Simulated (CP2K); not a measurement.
# MNDO run of CH6BN (SMILES CBN), part 2 of 2

CP2K 2026.2. The steps go on from the part before.

### Step 3. The distorted shape at the same level

qs.inp reads:

```
&FORCE_EVAL
    METHOD QUICKSTEP
    &DFT
        &QS
            METHOD MNDO
            EPS_DEFAULT 1.0E-10
            &SE
                &COULOMB
                    CUTOFF [angstrom] 50
                    RC_RANGE [angstrom] 0
                &END COULOMB
                &EXCHANGE
                    CUTOFF [angstrom] 50
                    RC_RANGE [angstrom] 0
                &END EXCHANGE
            &END SE
        &END QS
        &POISSON
            PERIODIC NONE
            POISSON_SOLVER ANALYTIC
        &END POISSON
        &SCF
            SCF_GUESS ATOMIC
            EPS_SCF 1.0E-06
            MAX_SCF 80
            ADDED_MOS 8
            &DIAGONALIZATION
                ALGORITHM STANDARD
            &END DIAGONALIZATION
            &MIXING
                METHOD DIRECT_P_MIXING
                ALPHA 0.4
            &END MIXING
        &END SCF
        &PRINT
            &MOMENTS
                PERIODIC F
                REFERENCE COM
                MAX_MOMENT 1
            &END MOMENTS
            &MO ON
                ENERGIES T
                OCCUPATION_NUMBERS T
                NDIGITS 6
                &EACH
                    QS_SCF 0
                &END EACH
                ADD_LAST NUMERIC
            &END MO
            &HIRSHFELD OFF
            &END HIRSHFELD
        &END PRINT
    &END DFT
    &SUBSYS
        &CELL
            ABC 12.6 13.2 13.2
            PERIODIC NONE
        &END CELL
        &COORD
            C      5.641550     7.267100     5.825400
            B      6.766250     6.226500     6.159500
            N      6.899650     5.666600     7.426400
            H      5.014950     6.900200     5.005100
            H      6.082250     8.201600     5.461400
            H      4.986950     7.508300     6.668000
            H      7.476740     5.911577     5.406528
            H      7.613050     4.998400     7.660600
            H      6.290050     5.893000     8.194900
        &END COORD
    &END SUBSYS
    &PRINT
        &FORCES ON
        &END FORCES
    &END PRINT
&END FORCE_EVAL
&GLOBAL
    PROJECT qs
    RUN_TYPE ENERGY_FORCE
    PRINT_LEVEL MEDIUM
&END GLOBAL
```

Command:

```
OMP_NUM_THREADS=1 cp2k.psmp -i qs.inp > qs.out 2>&1
```

Output:

```text
CP2K| version string:                                       CP2K version 2026.2
 CP2K| Input file name                                                    qs.inp

 GLOBAL| Basis set file name                                           BASIS_SET
 GLOBAL| Potential file name                                           POTENTIAL
 GLOBAL| Coordinate file name                                      __STD_INPUT__
 GLOBAL| Method name                                                        CP2K
 GLOBAL| Project name                                                         qs
 GLOBAL| Run type                                                   ENERGY_FORCE
 GLOBAL| FFT library                                                       FFTW3
 GLOBAL| Diagonalization library                                       ScaLAPACK
 GLOBAL| Global print level                                               MEDIUM
 GLOBAL| Total number of message passing processes                             1
 GLOBAL| Number of threads for this process                                    1
 GLOBAL| CPU model name                                 Intel(R) Xeon(R) 6975P-C

 CELL| Volume [angstrom^3]:                                          2195.424000
 CELL| Vector a [angstrom]:      12.600     0.000     0.000   |a| =    12.600000
 CELL| Vector b [angstrom]:       0.000    13.200     0.000   |b| =    13.200000
 CELL| Vector c [angstrom]:       0.000     0.000    13.200   |c| =    13.200000
 CELL| Angle (b,c), alpha [degree]:                                    90.000000
 CELL| Angle (a,c), beta  [degree]:                                    90.000000
 CELL| Angle (a,b), gamma [degree]:                                    90.000000
 CELL| Numerically orthorhombic:                                             YES
 CELL| Periodicity                                                          NONE

 GENERATE|  Preliminary Number of Bonds generated:                             0
 GENERATE|  Achieved consistency in connectivity generation.

                                   2008 - 2015

 SEMIEMPIRICAL|                             Coulomb Integral cutoff/taper values
 SEMIEMPIRICAL| Cutoff [a.u.]                                             94.486
 SEMIEMPIRICAL| Taper  [a.u.]                                             94.486
 SEMIEMPIRICAL| Range  [a.u.]                                              0.000

 SEMIEMPIRICAL|                            Exchange Integral cutoff/taper values
 SEMIEMPIRICAL| Cutoff [a.u.]                                             94.486
 SEMIEMPIRICAL| Taper  [a.u.]                                             94.486
 SEMIEMPIRICAL| Range  [a.u.]                                              0.000

 ATOMIC KIND INFORMATION

  1. Atomic kind: C                                     Number of atoms:       1

     Orbital Basis Set                                             Carbon_STO-6G

       Number of orbital shell sets:                                           2
       Number of orbital shells:                                               2
       Number of primitive Cartesian functions:                               12
       Number of Cartesian basis functions:                                    4
       Number of spherical basis functions:                                    4
       Norm type:                                                              2

     AE Potential information for                                         Carbon
       Gaussian exponent of the core charge distribution:               3.373250
       Electronic configuration (s p d ...):                       2   2   0   0

  2. Atomic kind: B                                     Number of atoms:       1

     Orbital Basis Set                                              Boron_STO-6G

       Number of orbital shell sets:                                           2
       Number of orbital shells:                                               2
       Number of primitive Cartesian functions:                               12
       Number of Cartesian basis functions:                                    4
       Number of spherical basis functions:                                    4
       Norm type:                                                              2

     AE Potential information for                                          Boron
       Gaussian exponent of the core charge distribution:               2.974420
       Electronic configuration (s p d ...):                       2   1   0   0

  3. Atomic kind: N                                     Number of atoms:       1

     Orbital Basis Set                                           Nitrogen_STO-6G

       Number of orbital shell sets:                                           2
       Number of orbital shells:                                               2
       Number of primitive Cartesian functions:                               12
       Number of Cartesian basis functions:                                    4
       Number of spherical basis functions:                                    4
       Norm type:                                                              2

     AE Potential information for                                       Nitrogen
       Gaussian exponent of the core charge distribution:               3.555556
       Electronic configuration (s p d ...):                       2   3   0   0

  4. Atomic kind: H                                     Number of atoms:       6

     Orbital Basis Set                                           Hydrogen_STO-6G

       Number of orbital shell sets:                                           1
       Number of orbital shells:                                               1
       Number of primitive Cartesian functions:                                6
       Number of Cartesian basis functions:                                    1
       Number of spherical basis functions:                                    1
       Norm type:                                                              2

     AE Potential information for                                       Hydrogen
       Gaussian exponent of the core charge distribution:              12.500000
       Electronic configuration (s p d ...):                       1   0   0   0

 MOLECULE KIND INFORMATION

 All atoms are their own molecule, skipping detailed information

 TOTAL NUMBERS AND MAXIMUM NUMBERS

  Total number of            - Atomic kinds:                                   4
                             - Atoms:                                          9
                             - Shell sets:                                    12
                             - Shells:                                        12
                             - Primitive Cartesian functions:                 72
                             - Cartesian basis functions:                     18
                             - Spherical basis functions:                     18

  Maximum angular momentum of the orbital basis functions:                     1

 MODULE QUICKSTEP: ATOMIC COORDINATES IN ANGSTROM

   Atom Kind Element         X             Y             Z       Z(eff)     Mass
      1    1 C     6      5.641550      7.267100      5.825400   4.0000  12.0107
      2    2 B     5      6.766250      6.226500      6.159500   3.0000  10.8110
      3    3 N     7      6.899650      5.666600      7.426400   5.0000  14.0067
      4    4 H     1      5.014950      6.900200      5.005100   1.0000   1.0079
      5    4 H     1      6.082250      8.201600      5.461400   1.0000   1.0079
      6    4 H     1      4.986950      7.508300      6.668000   1.0000   1.0079
      7    4 H     1      7.476740      5.911577      5.406528   1.0000   1.0079
      8    4 H     1      7.613050      4.998400      7.660600   1.0000   1.0079
      9    4 H     1      6.290050      5.893000      8.194900   1.0000   1.0079

 SCF PARAMETERS         Density guess:                                    ATOMIC
                        --------------------------------------------------------
                        max_scf:                                              80
                        max_scf_history:                                       0
                        max_diis:                                              4
                        --------------------------------------------------------
                        eps_scf:                                        1.00E-06
                        eps_scf_history:                                0.00E+00
                        eps_diis:                                       1.00E-01
                        eps_eigval:                                     1.00E-05
                        --------------------------------------------------------
                        level_shift [a.u.]:                             0.000000
                        added MOs                                         8    0
                        --------------------------------------------------------
                        Mixing method:                           DIRECT_P_MIXING
                        --------------------------------------------------------
                        No outer SCF

 PW_GRID| Information for grid number                                          1
 PW_GRID| Cutoff [a.u.]                                                      1.0
 PW_GRID| spherical cutoff:                                                   NO
 PW_GRID|   Bounds   1             -6       5                Points:          12
 PW_GRID|   Bounds   2             -6       5                Points:          12
 PW_GRID|   Bounds   3             -6       5                Points:          12
 PW_GRID| Volume element (a.u.^3)   8.574         Volume (a.u.^3)     14815.4557
 PW_GRID| Grid span                                                    FULLSPACE

 POISSON| Solver                                                        ANALYTIC
 POISSON| Periodicity                                                       NONE

 Extrapolation method: initial_guess

 Number of electrons:                                                         18
 Number of occupied orbitals:                                                  9
 Number of molecular orbitals:                                                17

 Number of orbital functions:                                                 18
 Number of independent orbital functions:                                     18

 SCF WAVEFUNCTION OPTIMIZATION

  Step     Update method      Time    Convergence         Total energy    Change
  ------------------------------------------------------------------------------
     1 P_Mix/Diag. 0.40E+00    0.0     0.72014779       -12.1432284797 -1.21E+01
     2 P_Mix/Diag. 0.40E+00    0.0     0.43895683       -14.1102322470 -1.97E+00
     3 P_Mix/Diag. 0.40E+00    0.0     0.26558391       -15.5499181961 -1.44E+00
     4 P_Mix/Diag. 0.40E+00    0.0     0.16037197       -16.5093256817 -9.59E-01
     5 P_Mix/Diag. 0.40E+00    0.0     0.09676269       -17.1202708580 -6.11E-01
     6 DIIS/Diag.  0.61E-02    0.0     0.05861628       -17.4999674207 -3.80E-01
     7 DIIS/Diag.  0.91E-03    0.0     0.00555046       -18.0898893131 -5.90E-01
     8 DIIS/Diag.  0.10E-02    0.0     0.03421374       -18.0898928017 -3.49E-06
     9 DIIS/Diag.  0.97E-02    0.0     0.03181062       -18.0889936734  8.99E-04
    10 DIIS/Diag.  0.39E-03    0.0     0.00096749       -18.0899004432 -9.07E-04
    11 DIIS/Diag.  0.15E-04    0.0     0.00003616       -18.0899015685 -1.13E-06
    12 DIIS/Diag.  0.58E-05    0.0     0.00002005       -18.0899015724 -3.91E-09
    13 DIIS/Diag.  0.87E-06    0.0     0.00000263       -18.0899015730 -5.33E-10
    14 DIIS/Diag.  0.38E-06    0.0     0.00000139       -18.0899015730 -1.15E-11
    15 DIIS/Diag.  0.34E-07    0.0     0.00000010       -18.0899015730 -1.07E-12

  *** SCF run converged in    15 steps ***

  Core-core repulsion energy [eV]:                            896.85537251559219
  Core Hamiltonian energy [eV]:                              -751.54889899772047
  Two-electron integral energy [eV]:                        -1275.11545829478951
  Electronic energy [eV]:                                   -1389.10662814511534

  Total energy [eV]:                                         -492.25125562952303

  Atomic reference energy [eV]:                               490.57169433664444
  Heat of formation [kcal/mol]:                               -38.73160659973048

 MO| EIGENVALUES AND OCCUPATION NUMBERS
 MO|
 MO|  Index      Eigenvalue [a.u.]        Eigenvalue [eV]             Occupation
 MO|      1              -1.274757             -34.687910               2.000000
 MO|      2              -1.136363             -30.922012               2.000000
 MO|      3              -0.743594             -20.234232               2.000000
 MO|      4              -0.671006             -18.259006               2.000000
 MO|      5              -0.566784             -15.422972               2.000000
 MO|      6              -0.509130             -13.854121               2.000000
 MO|      7              -0.483816             -13.165307               2.000000
 MO|      8              -0.442773             -12.048463               2.000000
 MO|      9              -0.419081             -11.403782               2.000000
 MO|     10               0.085556               2.328109               0.000000
 MO|     11               0.101316               2.756944               0.000000
 MO|     12               0.154958               4.216627               0.000000
 MO|     13               0.172870               4.704041               0.000000
 MO|     14               0.180354               4.907693               0.000000
 MO|     15               0.196714               5.352855               0.000000
 MO|     16               0.221791               6.035240               0.000000
 MO|     17               0.285399               7.766107               0.000000
 MO| Sum:                                                              18.000000
 MO| E(Fermi):           -0.419081 a.u.        -11.403782 eV
 MO| Band gap:            0.504638 a.u.         13.731891 eV

 POPULATION ANALYSIS

  # Atom   Element   Kind        Atomic population                    Net charge
       1      C         1                 3.970694                      0.029306
       2      B         2                 3.021930                     -0.021930
       3      N         3                 5.272443                     -0.272443
       4      H         4                 1.000678                     -0.000678
       5      H         4                 1.000672                     -0.000672
       6      H         4                 1.020646                     -0.020646
       7      H         4                 1.034520                     -0.034520
       8      H         4                 0.836592                      0.163408
       9      H         4                 0.841825                      0.158175
 # Total charge                          18.000000                     -0.000000

 SE_DIPOLE| Dipole type                                             non-periodic
 SE_DIPOLE| Moment [a.u.]          -0.02257710       0.24107186      -0.62469517
 SE_DIPOLE| Moment [Debye]         -0.05738525       0.61274349      -1.58781660
 SE_DIPOLE| Derivative [a.u.]       0.00000000       0.00000000       0.00000000

 ENERGY| Total FORCE_EVAL ( QS ) energy [hartree]            -18.089901572974220

 FORCES| Atomic forces [hartree/bohr]
 FORCES|   Atom     x               y               z               |f|
 FORCES|      1  9.69848641E-03 -8.49034986E-03  1.30036272E-03   1.29552160E-02
 FORCES|      2 -3.86023849E-02  1.44209414E-02  4.85017457E-02   6.36437507E-02
 FORCES|      3 -2.86251428E-03  2.16929246E-03  4.93243131E-04   3.62534227E-03
 FORCES|      4 -7.21879396E-03 -7.85537880E-03 -7.89241356E-03   1.32705748E-02
 FORCES|      5  7.91608943E-03  1.05696421E-02 -1.40914950E-03   1.32803430E-02
 FORCES|      6 -7.51856650E-03  3.02525879E-03  9.04010319E-03   1.21410254E-02
 FORCES|      7  3.79523410E-02 -1.59437836E-02 -4.26664579E-02   5.92875287E-02
 FORCES|      8 -7.75291893E-03  6.76351159E-03 -1.15092307E-03   1.03526550E-02
 FORCES|      9  8.38826168E-03 -4.65913403E-03 -6.21651068E-03   1.14330866E-02
 FORCES| Sum     3.74700271E-16 -2.08166817E-16  1.11022302E-16
 FORCES| Total atomic force                                       4.42786256E-16

 MEMORY| Estimated peak process memory [MiB]                                 188

 -------------------------------------------------------------------------------
 ----                             MULTIGRID INFO                            ----
 -------------------------------------------------------------------------------
 total grid count     :          1806              cutoff [a.u.]            1.00

 -------------------------------------------------------------------------------
 -                                                                             -
 -                                T I M I N G                                  -
 -                                                                             -
 -------------------------------------------------------------------------------
 SUBROUTINE                       CALLS  ASD         SELF TIME        TOTAL TIME
                                MAXIMUM       AVERAGE  MAXIMUM  AVERAGE  MAXIMUM
 CP2K                                 1  1.0    0.003    0.003    0.025    0.025
 qs_forces                            1  2.0    0.000    0.000    0.018    0.018
 qs_energies                          1  3.0    0.000    0.000    0.017    0.017
 scf_env_do_scf                       1  4.0    0.000    0.000    0.016    0.016
 scf_env_do_scf_inner_loop           15  5.0    0.000    0.000    0.016    0.016
 qs_scf_new_mos                      15  6.0    0.000    0.000    0.012    0.012
 calculate_dm_sparse                 15  7.0    0.000    0.000    0.007    0.007
 cp_dbcsr_plus_fm_fm_t               15  8.0    0.000    0.000    0.007    0.007
 dbcsr_multiply_generic              15  9.0    0.000    0.000    0.005    0.005
 rebuild_ks_matrix                   16  6.8    0.000    0.000    0.003    0.003
 build_se_fock_matrix                16  7.8    0.000    0.000    0.003    0.003
 qs_ks_update_qs_env                 15  6.0    0.000    0.000    0.003    0.003
 make_m2s                            30 10.0    0.000    0.000    0.003    0.003
 qs_init_subsys                       1  2.0    0.000    0.000    0.003    0.003
 build_fock_matrix_coulomb           16  8.8    0.001    0.001    0.002    0.002
 -------------------------------------------------------------------------------

 -------------------------------------------------------------------------------
```

It took 0.91 s on 1 thread of Intel Xeon 6975P-C (Granite Rapids), shared host; peak memory 0.19 GiB.

### Step 4. Outcome

The summary covers parts 1 to 2.

Level: MNDO.

```
                                                         quantity           value
                                        first shape: total energy    -18.09413 Eh
                                       first shape: dipole moment          1.72 D
                                         first shape: HOMO energy       -11.41 eV
                                         first shape: LUMO energy         2.34 eV
                                       first shape: HOMO–LUMO gap        13.74 eV
           first shape: heat of formation at this unrelaxed shape  -41.4 kcal/mol
                            first shape: largest force on an atom      0.862 eV/Å
                                    distorted shape: total energy    -18.08990 Eh
                                   distorted shape: dipole moment          1.70 D
                                     distorted shape: HOMO energy       -11.40 eV
                                     distorted shape: LUMO energy         2.33 eV
                                   distorted shape: HOMO–LUMO gap        13.73 eV
       distorted shape: heat of formation at this unrelaxed shape  -38.7 kcal/mol
                        distorted shape: largest force on an atom      3.273 eV/Å
energy change with the B2–H7 bond shortened from 1.202 to 1.082 Å        0.115 eV
```

In words: With the B2–H7 bond shortened from 1.202 to 1.082 Å the energy rises by 0.12 eV (2.7 kcal/mol). The first shape isn't relaxed at this level, so the change isn't measured from a minimum. The largest force (first shape) is 0.86 eV/Å: the shape isn't a stationary point for this species at this level.
